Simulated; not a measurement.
We consider Gd2O2Se (P-3m1, No. 164), described by HSE06+SOC (plane waves, PAW).

Settings: plane-wave cutoff 460 eV, 6×6×4 k mesh (along the axes of the cell as run), Fermi–Dirac smearing 0.01 eV, spin-polarised with parallel moments, PAW data made under PBE.

Cell (measured lattice):

```
CELL_PARAMETERS angstrom
      3.87300     0.00000     0.00000
     -1.93650     3.35412     0.00000
      0.00000     0.00000     6.85400
ATOMIC_POSITIONS crystal
  Se 0.00000 0.00000 0.00000
  O  0.33333 0.66667 0.62000
  O  0.66667 0.33333 0.38000
  Gd 0.33333 0.66667 0.29000
  Gd 0.66667 0.33333 0.71000
```
The run started spin-polarised and ended ferromagnetic (13.9 μB per cell).

Question: Estimate the band gap and smallest direct gap on the k points sampled that the calculation returns.

Answer: 
band gap: 2.81 eV (on the SCF k mesh) (indirect)
smallest direct gap on the k points sampled: 3.16 eV

Note: the magnetic order was assumed, not searched for or taken from measurement; cell and atoms aren't relaxed at this level (largest force component 0.44 eV/Å, pressure 1.7 GPa).

The computed numbers hold no vibrational or temperature effects.
